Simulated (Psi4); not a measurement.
**SCS-OMP2/6-31G(d,p) (Cartesian functions) run of SiHClO (SMILES O[Si]Cl)**

What is the vertical singlet–triplet gap of SiHClO at SCS-OMP2/6-31G** (Cartesian functions)? 

The calculation is run with Psi4 1.11.

4 further runs of the same task are left out: 2 that didn't finish, 2 set aside as unsound or not needed.

## 1. Starting point

SiHClO has 4 atoms, charge 0, and is taken as a singlet. As SMILES, `O[Si]Cl`. The shape is that of a PBE0-D4/def2-TZVP optimisation.

Bond lengths: O1–Si2 1.637 Å, Si2–Cl3 2.110 Å, O1–H4 0.963 Å. Angles: O1–Si2–Cl3 101.3°, Si2–O1–H4 120.4°.

## 2. The energy at SCS-OMP2/6-31G(d,p) (Cartesian functions)

calc.dat reads:

```
memory 1.6 GB

molecule system {
  0 1
  O     -1.72305228     0.85075470    -0.58335845
  Si    -0.82051908    -1.49231672     1.22265280
  Cl     3.14129174    -1.32469801     0.79633059
  H     -0.49284057     1.85268749    -1.47398638
  units bohr
  symmetry c1
  no_reorient
  no_com
}

set {
  basis 6-31G**
  scf_type direct
  mp2_type conv
}

E, wfn = energy("scs-omp2", return_wfn=True)
```

On the command line:

```sh
psi4 -n 1 calc.dat calc.out
```

calc.out:

```text
[...]
  Running in c1 symmetry.
[...]
  Nuclear repulsion =  131.427828356113906
[...]
  Multiplicity = 1
[...]
  Nalpha       = 20
  Nbeta        = 20
[...]
    Number of basis functions: 58
[...]
   @DF-RHF iter   1:  -823.83811435479720   -6.58262e-01   7.08615e-03 ADIIS/DIIS
[...]
   @RHF iter  18:  -823.91075178339736   -5.57066e-12   8.86275e-09 DIIS
[...]
    Orbital Energies [Eh]
    ---------------------
    Doubly Occupied:
       1A   -104.811209     2A    -68.847842     3A    -20.603217
       4A    -10.547929     5A     -8.016413     6A     -8.014451
       7A     -8.014164     8A     -6.197002     9A     -4.299016
      10A     -4.298551    11A     -4.296966    12A     -1.375071
      13A     -1.092276    14A     -0.768014    15A     -0.636859
      16A     -0.557577    17A     -0.550902    18A     -0.470697
      19A     -0.467776    20A     -0.372822
[...]
  @RHF Final Energy:  -823.91075178339736
   => Energetics <=
    Nuclear Repulsion Energy =            131.4278283561139062
    One-Electron Energy =               -1402.1996480337936646
    Two-Electron Energy =                 446.8610678942824848
    Total Energy =                       -823.9107517833972452
[...]
 Multipole Moments:
 ------------------------------------------------------------------------------------
     Multipole            Electronic (a.u.)      Nuclear  (a.u.)        Total (a.u.)
 ------------------------------------------------------------------------------------
 L = 1.  Multiply by 2.5417464519 to convert [e a0] to [Debye]
 Dipole X            :        -27.8850086           27.6374337           -0.2475749
 Dipole Y            :         35.0763703          -34.7535752            0.3227951
 Dipole Z            :        -24.7532161           24.5139053           -0.2393108
 Magnitude           :                                                    0.4719743
[...]
	SCS-MP2 Total Energy (a.u.)        :  -824.30996546704694
	SOS-MP2 Total Energy (a.u.)        :  -824.30433340522370
[...]
	MP2 Total Energy (a.u.)            :  -824.32672099687500
[...]
	SCS-OMP2 Total Energy (a.u.)       :  -824.31414712183459
	SOS-OMP2 Total Energy (a.u.)       :  -824.27682899146907
[...]
	OMP2 Total Energy (a.u.)           :  -824.32672113039621
[...]
```

It took 22 s on 1 thread of AMD EPYC 7R43 (Zen 3), shared host; peak memory 0.26 GiB.

## 3. The triplet at the same level

job.json reads:

```json
{
 "schema_name": "qcschema_input",
 "schema_version": 1,
 "molecule": {
  "schema_name": "qcschema_molecule",
  "schema_version": 2,
  "symbols": ["O", "Si", "Cl", "H"],
  "geometry": [-1.72305228, 0.8507547, -0.58335845, -0.82051908, -1.49231672, 1.2226528, 3.14129174, -1.32469801, 0.79633059, -0.49284057, 1.85268749, -1.47398638],
  "molecular_charge": 0,
  "molecular_multiplicity": 3,
  "fix_symmetry": "c1",
  "fix_com": true,
  "fix_orientation": true
 },
 "driver": "energy",
 "model": {
  "method": "scs-omp2",
  "basis": "6-31G**"
 },
 "keywords": {
  "reference": "uhf",
  "scf_type": "direct",
  "mp2_type": "conv"
 }
}
```

On the command line:

```sh
psi4 --qcschema job.json -n 1 --memory 1600MB
```

stdout:

```text
[...]
  Running in c1 symmetry.
[...]
  Nuclear repulsion =  131.427828356113906
[...]
  Multiplicity = 3
[...]
  Nalpha       = 21
  Nbeta        = 19
[...]
    Number of basis functions: 58
[...]
   @DF-UHF iter   1:  -823.73798621923856   -5.58134e-01   7.39413e-03 ADIIS/DIIS
[...]
   @UHF iter  22:  -823.82694818219295   -2.50111e-12   7.32051e-09 DIIS
[...]
   @S^2 Observed:                2.004258535E+00
[...]
    Orbital Energies [Eh]
    ---------------------
    Alpha Occupied:
       1A   -104.819466     2A    -68.858242     3A    -20.580929
       4A    -10.554462     5A     -8.025383     6A     -8.021140
       7A     -8.020345     8A     -6.212244     9A     -4.323122
      10A     -4.317402    11A     -4.312479    12A     -1.362122
      13A     -1.099452    14A     -0.772415    15A     -0.643925
      16A     -0.572552    17A     -0.559313    18A     -0.485527
      19A     -0.476579    20A     -0.456041    21A     -0.283395
    Alpha Virtual:
      22A      0.096944    23A      0.142876    24A      0.249208
      25A      0.279069    26A      0.335752    27A      0.367292
[...]
  @UHF Final Energy:  -823.82694818219295
   => Energetics <=
    Nuclear Repulsion Energy =            131.4278283561139062
    One-Electron Energy =               -1402.1023949752329827
    Two-Electron Energy =                 446.8476184369262683
    Total Energy =                       -823.8269481821928366
  UHF NO Occupations:
  HONO-2 :   19  A 1.9989987
  HONO-1 :   20  A 1.0000000
[...]
 Multipole Moments:
 ------------------------------------------------------------------------------------
     Multipole            Electronic (a.u.)      Nuclear  (a.u.)        Total (a.u.)
 ------------------------------------------------------------------------------------
 L = 1.  Multiply by 2.5417464519 to convert [e a0] to [Debye]
 Dipole X            :        -28.0812675           27.6374337           -0.4438339
 Dipole Y            :         34.6371367          -34.7535752           -0.1164385
 Dipole Z            :        -24.3878121           24.5139053            0.1260932
 Magnitude           :                                                    0.4758633
[...]
	SCS-MP2 Total Energy (a.u.)        :  -824.19654438977250
	SOS-MP2 Total Energy (a.u.)        :  -824.18922100411817
[...]
	MP2 Total Energy (a.u.)            :  -824.21578218867046
[...]
	SCS-OMP2 Total Energy (a.u.)       :  -824.20047427354154
	SOS-OMP2 Total Energy (a.u.)       :  -824.16427424389485
[...]
	OMP2 Total Energy (a.u.)           :  -824.21578218864317
[...]
```

The result, in JSON:

```text
{
 "driver": "energy",
 "model": {
  "method": "scs-omp2",
  "basis": "6-31G**"
 },
 "success": true,
 "return_result": -824.2004742735415,
 "properties": {
  "calcinfo_nbasis": 58,
  "calcinfo_nmo": 58,
  "calcinfo_nalpha": 21,
  "calcinfo_nbeta": 19,
  "calcinfo_natom": 4,
  "nuclear_repulsion_energy": 131.4278283561139,
  "return_energy": -824.2004742735415,
  "scf_one_electron_energy": -1402.102394975233,
  "scf_two_electron_energy": 446.84761843692627,
  "scf_dipole_moment": [-0.4438338925663601, -0.11643846528040314, 0.12609316166782847],
  "scf_total_energy": -823.826948182193,
  "scf_iterations": 22,
  "mp2_same_spin_correlation_energy": -0.10557157740973114,
  "mp2_opposite_spin_correlation_energy": -0.278671401488451,
  "mp2_singles_energy": 0.0,
  "mp2_doubles_energy": -0.38424297889818215,
  "mp2_correlation_energy": -0.3842429788884374,
  "mp2_total_energy": -824.2111911610814
 }
}
```

It took 54 s on 1 thread of AMD EPYC 7R43 (Zen 3), shared host; peak memory 0.25 GiB.

## 4. What came out

Level: SCS-OMP2/6-31G** (Cartesian functions).

| quantity | value |
| --- | --- |
| singlet: total energy | -824.31415 Eh |
| singlet: HOMO energy (Hartree–Fock orbitals) | -10.14 eV |
| singlet: LUMO energy (Hartree–Fock orbitals) | 1.14 eV |
| singlet: HOMO–LUMO gap (Hartree–Fock orbitals) | 11.29 eV |
| singlet: correlation energy | -403.4 mEh |
| triplet: total energy | -824.20047 Eh |
| triplet: HOMO energy (Hartree–Fock orbitals) (highest over α and β) | -7.71 eV |
| triplet: LUMO energy (Hartree–Fock orbitals) (lowest over α and β) | -0.73 eV |
| triplet: correlation energy | -373.5 mEh |
| triplet: ⟨S²⟩ of the reference determinant | 2.004 |
| vertical energy of the triplet above the singlet | 3.093 eV |

What this shows: At this shape the triplet lies 3.09 eV (71 kcal/mol) above the singlet.
